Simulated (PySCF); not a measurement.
C₃H₆O₂.
Cartesian coordinates in Å at the GFN2-xTB level; atoms count from 1:
```
atom  x, y, z in Å
O1    -0.845    1.505    0.448
C2    -0.096    0.344    0.592
C3     1.092    0.120   -0.362
O4     0.543   -1.126   -0.797
C5    -0.644   -0.960   -0.018
H6    -1.090    1.617   -0.479
H7     0.154    0.276    1.651
H8     1.152    0.846   -1.180
H9     2.075    0.001    0.098
H10   -0.806   -1.792    0.670
H11   -1.529   -0.826   -0.649
```

Vertical excitations from PySCF (density fitting, frozen core in the response, grid level 2 and gas phase unless stated; continuum runs use non-equilibrium linear response for the excitations) on a GFN2-xTB geometry. Reference run:

| settings | S1, eV (f) | S2, eV (f) | S3, eV (f) | S4, eV (f) | S5, eV (f) | S6, eV (f) | T1, eV (Tamm–Dancoff) | mean α (au) |
| --- | --- | --- | --- | --- | --- | --- | --- | --- |
| PBE0/def2-SVPD, full TDDFT, 8 singlets | 6.87 (0.026) | 7.05 (0.007) | 7.14 (0.022) | 7.57 (0.004) | 7.78 (0.013) | 7.81 (0.000) | 6.61 | 43.5 |

**Question.** What do these settings give: PBE/cc-pVTZ, damping 0.1 at the start, DIIS from the seventh cycle, full TDDFT, 12 singlets?

**Answer.** 
```json
{"settings": "PBE/cc-pVTZ, damping 0.1 at the start, DIIS from the seventh cycle, full TDDFT, 12 singlets", "S1, eV (f)": "6.01 (0.034)", "S2, eV (f)": "6.54 (0.002)", "S3, eV (f)": "6.59 (0.017)", "S4, eV (f)": "6.75 (0.001)", "S5, eV (f)": "7.02 (0.019)", "S6, eV (f)": "7.26 (0.001)", "T1, eV (Tamm–Dancoff)": "5.86", "mean α (au)": "42.8"}
```

S1 moves by -0.86 eV; functional and basis change together, so the shift can't be laid on one. States are counted by energy in each run and needn't keep their character from row to row.

**Question.** Give the leading configurations of S1 (H = HOMO, L = LUMO) and the HOMO–LUMO gap of each run.

**Answer.** 
```tsv
settings	S1 configurations (weight)	S1 (eV)	orbital gap (eV)	S1 − gap (eV)
PBE0/def2-SVPD, full TDDFT, 8 singlets	H→L 0.84, H→L+1 0.15	6.87	8.05	-1.18
PBE/cc-pVTZ, damping 0.1 at the start, DIIS from the seventh cycle, full TDDFT, 12 singlets	H→L 0.99	6.01	5.95	+0.06
```

One conformer stands for the species.

Wall-clock times with 11 atoms in the input: TDDFT PBE0/def2-SVPD, 14 s on one thread (processor not recorded); TDDFT PBE/cc-pVTZ, 63 s on one thread of Intel Xeon Platinum 8259CL. This isn't a like-for-like benchmark. Some hosts were shared with other jobs.
